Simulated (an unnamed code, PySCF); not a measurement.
Dimer: HCl (SMILES Cl) (first 2 atoms) with HCl (SMILES Cl); geometry from B3LYP-D3(BJ)/def2-TZVP.
(charge 0, multiplicity 1):
```xyz
4

Cl    -0.1630     0.3794    -0.1016
H      0.9635    -0.2287    -0.1961
Cl     0.3786     0.1371     3.5999
H      0.0056     0.3224     2.3810
```

Quantity: the interaction energy.

Interaction energies are E(AB) − E(A) − E(B) at the monomers' geometry in the complex; basis-set methods are counterpoise corrected.

Frozen-core correlation. CBS: X⁻³ extrapolation of the correlation energy, Hartree–Fock from the larger set.

Codes used: unnamed code; PySCF for the dispersion terms.

Costs are ratios of core time to PBE/def2-TZVPPD (roughly 3 s), for whole runs (searches for the state included, and forces where a run took them) on one shared machine, so rough; each difference counts from -8.4 kJ/mol (CCSD(T)/CBS(aug-cc-pV(T+d)Z, aug-cc-pV(Q+d)Z), a level with limits of its own).

A star marks coupled-cluster runs past 200 virtual orbitals, where the program's memory plan changes under this machine's limit, so their costs aren't comparable with smaller runs.

```json
[
 {"level": "PBE/def2-TZVPPD", "basis functions": "136", "cost": "×1"},
 {"level": "revPBE-D3(BJ)/def2-TZVPPD", "basis functions": "136", "cost": "×1"},
 {"level": "B3LYP-D3(BJ)/def2-TZVPPD", "basis functions": "136", "cost": "×1"},
 {"level": "PBE0/def2-TZVPPD", "basis functions": "136", "cost": "×1"},
 {"level": "BHLYP-D3(BJ)/def2-TZVPPD", "basis functions": "136", "cost": "×2"},
 {"level": "CAM-B3LYP/def2-TZVPPD", "basis functions": "136", "cost": "×2"},
 {"level": "CAM-B3LYP-D3(BJ)/def2-TZVPPD", "basis functions": "136", "cost": "×2"},
 {"level": "B2PLYP-D3(BJ)/def2-TZVPPD", "basis functions": "136", "cost": "×2"},
 {"level": "r2SCAN/def2-TZVPPD", "basis functions": "136", "cost": "×2"},
 {"level": "CCSD(T)/aug-cc-pV(D+d)Z", "basis functions": "82", "cost": "×2"},
 {"level": "CCSD(T)/aug-cc-pV(T+d)Z", "basis functions": "156", "cost": "×10"},
 {"level": "CCSD(T)/aug-cc-pV(Q+d)Z", "basis functions": "270", "cost": "×600*"}
]
```

**Question.** What does the step from CCSD(T)/aug-cc-pV(D+d)Z to CCSD(T)/aug-cc-pV(T+d)Z cost and buy?

**Answer.** 82 to 156 functions, cost ×5 (rough); the difference goes from 2.9 to 1.1 kJ/mol.

Each difference (kJ/mol): PBE/def2-TZVPPD 0.2; revPBE-D3(BJ)/def2-TZVPPD -0.6; B3LYP-D3(BJ)/def2-TZVPPD -1.0; PBE0/def2-TZVPPD 1.1; BHLYP-D3(BJ)/def2-TZVPPD -0.6; CAM-B3LYP/def2-TZVPPD 2.0; CAM-B3LYP-D3(BJ)/def2-TZVPPD -0.6; B2PLYP-D3(BJ)/def2-TZVPPD 0.1; r2SCAN/def2-TZVPPD 0.2; CCSD(T)/aug-cc-pV(D+d)Z 2.9; CCSD(T)/aug-cc-pV(T+d)Z 1.1; CCSD(T)/aug-cc-pV(Q+d)Z 0.4.
